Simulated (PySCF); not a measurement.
PySCF input:

```python
from pyscf import gto, scf, dft

mol = gto.M(
    atom='''
    C     0.69119723   -0.01856736   -0.29104200
    N    -0.41966590    0.06230728    0.28767439
    H    -1.20952209   -0.32474676   -0.26746878
    ''',
    basis='def2-tzvpd',
    charge=0,
    spin=2,
    verbose=4,
)

mf = dft.UKS(mol, xc='pw6b95').density_fit(auxbasis='def2-universal-jkfit')
mf.grids.level = 3
mf.conv_tol = 1e-9
mf.max_cycle = 100
mf.max_memory = 1500
mf.kernel()
if not mf.converged:
    mf = mf.newton()
    mf.kernel(mf.make_rdm1())
for _ in range(2):
    mo, _, stable, _ = mf.stability(return_status=True)
    if stable:
        break
    mf.kernel(mf.make_rdm1(mo, mf.mo_occ))
mf.analyze()
```

### Question
Which total energy does the run end on?

### Answer
-93.38474 Eh (PW6B95/def2-TZVPD).
